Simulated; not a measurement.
`CCCF` + F• → `[CH2]CCF`• + H–F at 298.15 K and 1 bar (hydrogen abstraction from a C–H bond).

Computed with an electronic-structure code on PBE0-D4/def2-TZVP structures; ΔE is electronic, products minus reactants. CCSD(T)/CBS is the MP2 limit (def2-TZVPP, def2-QZVPP) plus CCSD(T) − MP2 in def2-TZVPP, frozen cores. This one scheme is used for every species, atoms too. No spin–orbit coupling; open shells (•) take unrestricted orbitals. Spin–orbit coupling would lower the free atoms: a little for F. One conformer a species, not always the lowest.

| species | CCSD(T)/CBS energy (Eh) | H − E (kJ/mol) | S (J/(mol·K)) |
| --- | --- | --- | --- |
| `CCCF` | -218.16231 | 269.7 | 294.6 |
| F• | -99.66871 | 6.2 | 160.5 |
| `[CH2]CCF`• | -217.48694 | 231.1 | 305.0 |
| H–F | -100.39570 | 33.5 | 173.6 |

H − E and S are ideal-gas, rigid-rotor, harmonic terms from PBE0-D4/def2-TZVP, for one conformer and one mirror image of each species, with the whole ground term of open shells counted as degenerate. 1 Eh = 2625.50 kJ/mol, R = 8.31446 J/(mol·K).

Question: By hand: ΔE, ΔH, ΔS and ΔG.

Answer: ΔE = (-217.48694) + (-100.39570) − (-218.16231) − (-99.66871) = -0.05162 Eh = -135.5 kJ/mol. Δ(H − E) = 231.1 + 33.5 − 269.7 − 6.2 = -11.3, so ΔH = -146.8 kJ/mol. ΔS = 305.0 + 173.6 − 294.6 − 160.5 = 23.5 J/(mol·K). ΔG = -146.8 − 298.15 × (23.5)/1000 = -153.8 kJ/mol.

Question: By hand: the equilibrium constant, and the temperature at which ΔG would vanish if ΔH and ΔS stayed fixed.

Answer: log₁₀ K = −ΔG/(RT ln 10) = 26.9. ΔH and −TΔS have one sign here, so there is no such temperature.

ΔH outweighs TΔS. A doubt of 5 kJ/mol in ΔE shifts log₁₀ K by 0.9 here. Other conformers and mirror images would add mixing entropy, several J/(mol·K) or more a flexible species. These are equilibria of isolated gas molecules and say nothing of rates. Largest T1 diagnostic: 0.011 (customary marks: 0.02 for closed shells, 0.045 for open ones).

Wall times of runs on species here (2 to 11 atoms): CCSD(T)/def2-QZVPP single point, 0.75 s on 2 threads; PBE0-D4/def2-TZVP relaxation (3 runs), 0.76 to 17 s each on 2 to 4 threads; MP2/def2-QZVPP single point (2 runs), 13 to 17 s each on 4 threads; PBE0-D4/def2-TZVP vibrational analysis (3 runs), 1.2 to 91 s each on 2 to 4 threads. They ran on Arm Neoverse V2 or Intel Xeon Platinum 8175M (where recorded). Some hosts were shared with other jobs. The program was a development build.
